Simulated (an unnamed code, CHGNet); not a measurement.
For HgI (I4/mmm, No. 139), the machine-learned potential CHGNet 0.3.0 (trained on PBE and PBE+U data) gives:

| Property | Result |
|---|---|
| lattice constant a | 5.348 Å |
| lattice parameter c | 12.304 Å |

Q: What does HSE06 (PAW; the unnamed code) give for the same quantities?

A: 
- lattice constant a: 5.239 Å (drops by 2.0 %)
- lattice parameter c: 11.737 Å (drops by 4.6 %)

Changes are worked out from the printed values.

Unless a cell is named, each level is at its own relaxed cell (CHGNet 0.3.0 43.99, HSE06 40.27 Å³/atom).

Levels without +SOC leave out spin–orbit coupling, which shifts energies and cells of such heavy elements.

The unnamed code's density-functional and Hartree–Fock values are scalar-relativistic unless marked +SOC, with PAW data made under PBE.
